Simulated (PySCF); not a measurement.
Several molecules and their computed UV-vis stick spectra, shuffled. Method: TDDFT CAM-B3LYP/def2-SVPD, vertical, gas phase, core orbitals frozen in the response in PySCF. Geometries: PBE0-D3(BJ)/def2-SVP; one conformer of each isolated species. Triplets are in the Tamm–Dancoff approximation. Relativistic effects are left out although some hold elements past zinc.

A. `C1=CC=C1`
B. `C[SiH]1CCCC1`
C. `CC#CC[C@H](F)C(F)(F)F`
D. `FC(F)[SiH2]C#[C][GeH3]`

Lowest singlet levels (six at most, fewer where fewer were computed) with oscillator strengths:

1. 162 nm (f 0.016); 156 nm (f 0.011); 155 nm (f 0.005); 150 nm (f 0.051); 150 nm (f 0.059); 148 nm (f 0.016); T1 7.42 eV
2. 223 nm (f 0.000); 213 nm (f 0.001); 212 nm (f 0.000); 165 nm (f 0.080); 165 nm (f 0.016); 163 nm (f 0.626)
3. 192 nm (f 0.000); 184 nm (f 0.004); 182 nm (f 0.001); 176 nm (f 0.008); 173 nm (f 0.013); 155 nm (f 0.002)
4. 469 nm (f 0.000); 224 nm (f 0.001); 214 nm (f 0.000); 209 nm (f 0.022); 199 nm (f 0.000); 183 nm (f 0.016); T1 1.14 eV

Question: Which spectrum belongs to which structure?

Answer: 1 = B, 2 = D, 3 = C, 4 = A.
- A: S1 at 2.64 eV, HOMO→LUMO (99%); Löwdin shares by element: HOMO carbon 92%; LUMO carbon 88%; HOMO -6.91 and LUMO -0.47 eV; point group D2h, 3 of its 6 listed states under f = 0.0005.
- B: S1 at 7.64 eV, HOMO→LUMO (83%), HOMO→LUMO+1 (9%); Löwdin shares by element: HOMO carbon 53% or more, silicon 20% (atoms not listed hold the other 26%); LUMO carbon 24% or more, silicon 18% (atoms not listed hold the other 58%); HOMO -9.19 and LUMO 1.32 eV.
- C: S1 at 6.45 eV, HOMO→LUMO+4 (23%), HOMO→LUMO+3 (21%), HOMO-1→LUMO+3 (11%); Löwdin shares by element: HOMO carbon 89% or more; LUMO carbon 56% or more (atoms not listed hold the other 44%); HOMO -9.01 and LUMO 1.08 eV.
- D: S1 at 5.56 eV, HOMO-1→LUMO (65%), HOMO→LUMO+1 (23%); Löwdin shares by element: HOMO carbon 68%, silicon 8% (atoms not listed hold the other 24%); LUMO carbon 50% or more, silicon 16%, germanium 12% (atoms not listed hold the other 21%); HOMO -9.56 and LUMO 0.25 eV.

Time and hardware: 4 timed runs behind this (TDDFT CAM-B3LYP/def2-SVPD; inputs of 8 to 18 atoms) took 14 s to 3.9 min of wall time each, on one thread of Arm Neoverse V2 or Intel Xeon Platinum 8488C (where recorded). Some hosts were shared with other jobs, which can slow a run.
